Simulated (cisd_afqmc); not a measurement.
Input (AFQMC/CISD/cc-pVDZ; cisd_afqmc is a phaseless AFQMC code with CISD trial states that reads the integrals written by the unnamed code):

Unnamed-code input:
```python
import cisd_afqmc

open("ham.yaml", "w").write("""\
crystal:
  periodic: [false, false, false]
  atoms:
    - {symbol: O, position_ang: [0.68157647, 0.15815882, 0.11425294]}
    - {symbol: O, position_ang: [-0.59622353, -0.07064118, -0.01894706]}
    - {symbol: H, position_ang: [-0.68282353, -0.70014118, -0.76244706]}
basis:
  gaussian:
    orbitals: cc-pVDZ
magnetization: {spin_polarized: true, initial_magnetization: 1}
correlation: {method: ccsd, electrons: outside_noble_gas, hamiltonian_folder: ham}
""")
rep = cisd_afqmc.dft("ham.yaml")
e_ccsd = rep["correlation"]["coupled_cluster"]["energy"]["hartree"]
out = cisd_afqmc.run("ham", e_ccsd, trial="CISD", walkers=2000, populations=1, threads=12, dt=0.005, steps=40, early=24, settle=10, least=100,
    cut=5e-5, rank_cut=2e-4, target=0.0004, seconds=1000, seed=4, memory=62639, gpu=True)
```

Output:

```
orbitals 31, occupied [7, 6], factors 170 of 309, rank of the doubles 197 of 318
E(HF) = -150.187721
E(CCSD) on the cut factors = -150.549325, shift to the whole factors -0.000005
Energy of the trial state on the determinant = -150.549331
  tau behind 7.2 of longer steps, mean of the populations' last blocks
   2.0  -150.55949
   4.0  -150.55795
   6.0  -150.55869
   8.0  -150.55873
  10.0  -150.55916
  12.0  -150.55863
  14.0  -150.55787
  16.0  -150.55792
  18.0  -150.55909
  20.0  -150.56028
  22.0  -150.55964
blocks 100 (0 outliers left out), error by blocks joined: 1: 0.00016, 2: 0.00019, 4: 0.00020, 8: 0.00023
E(AFQMC/CISD) = -150.55880 +/- 0.00023
```
